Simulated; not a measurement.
Input for the program: R-PBE/def2-TZVPPD on CH2F2 (SMILES FCF) with ghost functions, monomers drawn apart or pushed together. Files ending in .json are basis or fitting sets from the Basis Set Exchange.

Input:
```yaml
crystal:
  periodic: [false, false, false]
  atoms:
    - {symbol: F, position_ang: [1.51746442, 0.06890440, 5.03785387]}
    - {symbol: C, position_ang: [0.28874839, 0.46887957, 5.47147203]}
    - {symbol: F, position_ang: [0.02509801, 1.69568412, 4.93930069]}
    - {symbol: H, position_ang: [0.31496499, 0.55879747, 6.55853038]}
    - {symbol: H, position_ang: [-0.45706589, -0.23740865, 5.10668432]}
basis:
  gaussian:
    orbitals: def2-TZVPPD.json
    ghost_atoms:
      - {symbol: C, position_ang: [-0.17680255, -0.23297362, 0.83872773]}
      - {symbol: O, position_ang: [0.38232172, 0.22978168, -0.01998631]}
hamiltonian:
  xc: {name: PBE}
scf: {lower_state_search: off}
```

The head of its log:

```
WARN dft: RAYON_NUM_THREADS=1 ignored (pool sized by the plan → 1); use --threads N
Functional definition: PBE
these checks for a lower state are left out or cut short: stability, starts, cluster_reference, orbital_swaps, neighbouring_geometries, increment
integrals: 0.11 GiB planned
1024 factors; their error is unknown
mean field: 0.87 GiB planned
mean field evaluation 1: about -6497.5282 eV, gradient 3.4e1 eV
mean field evaluation 2: about -6496.0926 eV, gradient 4.7e1 eV
```

Give the final energy of this run.

-238.8547 hartree.
